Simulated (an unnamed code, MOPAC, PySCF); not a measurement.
Complex: CH4 (SMILES C) (first 5 atoms) with C2H4 (SMILES C=C); geometry from B3LYP-D3(BJ)/def2-TZVP.
(charge 0, multiplicity 1):
```xyz
11

C     -0.02385     0.00879    -0.10416
H     -0.36699     1.00581    -0.37762
H      0.89607     0.08771     0.47345
H     -0.78793    -0.48644     0.49343
H      0.16272    -0.57005    -1.00766
C      0.23866    -0.63170     3.72224
C     -0.19825     0.61677     3.65190
H      0.41552    -1.12096     4.67249
H      0.43768    -1.21528     2.83176
H     -0.37437     1.10457     2.70118
H     -0.39739     1.20132     4.54201
```

Interaction energies are E(AB) − E(A) − E(B) at the monomers' geometry in the complex; basis-set methods are counterpoise corrected. Rows marked so take none.

Frozen-core correlation. CBS: X⁻³ extrapolation of the correlation energy, Hartree–Fock from the larger set. Rows in 3-21G, 6-31G*, STO-3G carry no dispersion term and start afresh at each structure (6-31G* with six Cartesian d functions). MP2/6-31G* freezes PySCF's default core. The state that PM6 reach isn't checked.

The values were computed with the unnamed code with Gaussian orbitals; MOPAC for PM6 (differences of heats of formation); PySCF for 3-21G rows, 6-31G* rows, STO-3G rows, the dispersion terms. Values without a source in brackets are computed.

Other levels give for the interaction energy: PBE/def2-TZVPPD -0.23; B3LYP/def2-TZVPPD 0.38; B3LYP-D3(BJ)/def2-TZVPPD -0.89; wB97M-V/def2-TZVPPD -0.75; MP2/CBS(aug-cc-pVDZ, aug-cc-pVTZ) + ΔCCSD(T)/aug-cc-pVDZ -0.89 kcal/mol.

Problem. What do these common cheap choices give for the same quantity: PM6, HF/STO-3G (no counterpoise), HF/6-31G*, B3LYP/3-21G (no counterpoise), B3LYP/6-31G*, M06-2X/6-31G* (no counterpoise), MP2/6-31G*, MP2/6-31G* (no counterpoise)?

Solution. PM6 -0.26; HF/STO-3G (no counterpoise) 0.42; HF/6-31G* 0.54; B3LYP/3-21G (no counterpoise) -0.23; B3LYP/6-31G* 0.38; M06-2X/6-31G* (no counterpoise) -1.03; MP2/6-31G* 0.02; MP2/6-31G* (no counterpoise) -0.46 kcal/mol. They span -1.03 to 0.54 kcal/mol.
